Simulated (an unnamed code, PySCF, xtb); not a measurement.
Bonds broken one at a time in the series Ga Cl-OH. All species are isolated molecules in the gas phase. One relaxed conformer stands for each flexible species; it need not be the lowest. Strings in code marks are SMILES.

Quantity: homolytic bond dissociation enthalpy at 298 K (no spin–orbit term), in kcal/mol. Enthalpy corrections at 298 K come from GFN2-xTB frequencies (xtb).

Level 1: frozen-core CCSD(T)/cc-pVTZ // PBE0-D4/def2-TZVP (unnamed code)
Level 2: PBE-D3(BJ)/def2-TZVP // PBE0-D4/def2-TZVP (PySCF)
Level 3: PBE0-D4/def2-TZVP (PySCF)
Level 4: HF/cc-pVTZ // PBE0-D4/def2-TZVP (unnamed code)

```tsv
species	level 2	level 3	level 4
Cl–Ga bond of `[Cl][Ga]([Cl])[Cl]`, giving `[Cl]` and `[Cl][Ga][Cl]`	96.3	97.6	73.5
O–Ga bond of `[OH][Ga]([Cl])[Cl]` (H–O–Ga–Cl torsion 180°), giving `[Cl][Ga][Cl]` and `[OH]`	99.8	98.4	68.5
Ga–Cl bond of `[OH][Ga]([Cl])[Cl]` (H–O–Ga–Cl torsion 180°), giving `[Cl]` and `[OH][Ga][Cl]` (H–O–Ga–Cl torsion 180°)	98.0	99.5	76.4
```

What does level 1 give for each?


- Cl–Ga bond of `[Cl][Ga]([Cl])[Cl]`, giving `[Cl]` and `[Cl][Ga][Cl]`: 98.9
- O–Ga bond of `[OH][Ga]([Cl])[Cl]` (H–O–Ga–Cl torsion 180°), giving `[Cl][Ga][Cl]` and `[OH]`: 104.9
- Ga–Cl bond of `[OH][Ga]([Cl])[Cl]` (H–O–Ga–Cl torsion 180°), giving `[Cl]` and `[OH][Ga][Cl]` (H–O–Ga–Cl torsion 180°): 100.6
